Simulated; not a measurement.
The input, for the program:

```yaml
crystal:
  periodic: [false, false, false]
  atoms:
    - {symbol: Si, position_ang: [0.000000, 0.000000, 0.000000]}
    - {symbol: H, position_ang: [-0.027156, 2.652969, 2.635751]}
    - {symbol: H, position_ang: [-0.040962, -2.635873, 2.652670]}
    - {symbol: H, position_ang: [0.040962, 2.635873, -2.652670]}
    - {symbol: H, position_ang: [0.027156, -2.652969, -2.635751]}
basis:
  gaussian: {orbitals: cc-pVDZ}
total_charge: 1
magnetization: {spin_polarized: false, initial_magnetization: 1}
correlation: {active_space: {window: {electrons: 3, orbitals: 7}}}
output: {forces: true}
```

```sh
$ dft run in.yaml --threads 1 --pin off --events-out ev --progress --plain --max-ram 2393MiB
```

Log:

```
365 factors; integrals over basis functions are off by at most 2.2e-4 eV
mean field evaluation 1: about -7893.7650 eV, gradient 1.0e1 eV
mean field evaluation 2: about -7893.7723 eV, gradient 1.0e1 eV
mean field evaluation 4: about -7895.1771 eV, gradient 1.3e0 eV
mean field evaluation 8: about -7895.1883 eV, gradient 1.2e-1 eV
mean field evaluation 16: about -7896.6730 eV, gradient 3.1e0 eV
mean field evaluation 32: about -7894.7477 eV, gradient 6.6e0 eV
mean field evaluation 64: about -7891.5772 eV, gradient 1.2e1 eV
mean field evaluation 96: about -7897.3212 eV, gradient 4.9e-1 eV
mean field evaluation 128: about -7897.3289 eV, gradient 2.5e-1 eV
mean field evaluation 160: about -7893.8372 eV, gradient 2.9e0 eV
mean field evaluation 192: about -7897.1617 eV, gradient 8.5e-1 eV
mean field evaluation 224: about -7895.2757 eV, gradient 4.2e-1 eV
mean field evaluation 256: about -7896.8331 eV, gradient 1.6e0 eV
mean field evaluation 288: about -7893.6929 eV, gradient 1.7e-1 eV
mean field evaluation 320: about -7895.1764 eV, gradient 2.3e-1 eV
mean field evaluation 352: about -7895.5693 eV, gradient 9.2e-2 eV
mean field -7897.32669215 eV, -290.2214029361 hartree, gradient 6.5e-6 eV, S^2 0.750000; 22 other end points of the search recorded, 0 dependent functions left out
reference -7897.32669215 eV, -290.2214029361 hartree; 9, 8 occupied and 29, 30 virtual orbitals, 365 factors
state -7903.17290550 eV, -290.4362473142 hartree
the calculation of the forces begins
WARN: the results are in doubt because the forces break the atoms' symmetry
Total energy: -7903.17290550 eV, -290.4362473142 hartree
Atom 0 at     0.000000     0.000000     0.000000 Å, force    -0.016172    -1.040723     1.047355 eV/Å
Atom 1 at    -0.027156     2.652969     2.635751 Å, force     0.000175    -0.016666    -0.016917 eV/Å
Atom 2 at    -0.040962    -2.635873     2.652670 Å, force     0.016059     1.033473    -1.040058 eV/Å
Atom 3 at     0.040962     2.635873    -2.652670 Å, force     0.000107     0.006891    -0.006935 eV/Å
Atom 4 at     0.027156    -2.652969    -2.635751 Å, force    -0.000170     0.017025     0.016555 eV/Å
Dipole moment:    -0.005140    -0.330781     0.332889 e Å
In doubt: the forces break the atoms' symmetry
```

Ran on 1 thread of AMD EPYC 9R45, shared host: 8.5 s wall, 0.09 GiB peak host memory.
